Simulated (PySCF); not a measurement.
Structure elucidation problem

An unknown has the formula C$_{3}$H$_{7}$P. Its calculated NMR data are:

¹H NMR (500 MHz, computed): δ 6.50 (m, 1H), 5.93 (m, 1H), 5.78 (m, 1H), 4.17 (m, 1H), 1.17 (m, 3H).

¹³C{¹H} NMR (computed): δ 148.7 (CH), 129.4 (CH2), 9.5 (CH3).

Theory: PBE0-D3(BJ)/def2-TZVP structure, NMR shieldings at B97-2/pcSseg-2/GIAO, in PySCF 2.14 (one conformer, non-relativistic, fast rotation and ring inversion assumed for equivalent nuclei, gas phase).

Scale: ¹H and ¹³C vs TMS (reference shieldings calculated alike).

**Question.** What is the structure?

**Answer.** 
- 3 carbon signals for 3 carbons: no two carbons are equivalent.
- Carbon types of the structure: 1 × CH, 1 × CH2, 1 × CH3, leaving 1 H on heteroatoms.
- δC 148.7: alkene CH; the olefinic region.
- δC 129.4: terminal =CH2 carbon; as expected for a trigonal carbon in a double bond.
- δC 9.5: methyl carbon bonded to P.
- δH 6.50: hydrogen on an alkene CH; attached to an sp2 carbon and in the plane of the double bond.
- δH 5.93, 5.78: hydrogen on a terminal =CH2 carbon; olefinic region.
- δH 4.17: hydrogen on a phosphorus bonded to 2 C.
- δH 1.17: hydrogen on a methyl carbon bonded to P.

These data were computed for SMILES C=CPC.

Splittings by ³¹P in the carbon and heteronuclear signals aren't shown, as no couplings were computed. Shifts are as computed. Against solution values, carbons near 30 ppm lie about +3 ppm off and those near 130 ppm about +7 ppm. Of 1211 compounds with measured shifts, 218 miss one by over three times the rms of a fit or turn the order of signals round; such compounds aren't used in these exercises. Multiplicities follow the n + 1 count of equivalent neighbours, as no J values were calculated; m marks all less simple cases, F and P coupling included.

Cost: the B97-2/pcSseg-2 NMR shielding run behind this (11 atoms in its input) took 39 s on one thread of Arm Neoverse N1, with a peak memory of 0.98 GiB. The host was shared with other jobs, which can slow a run.
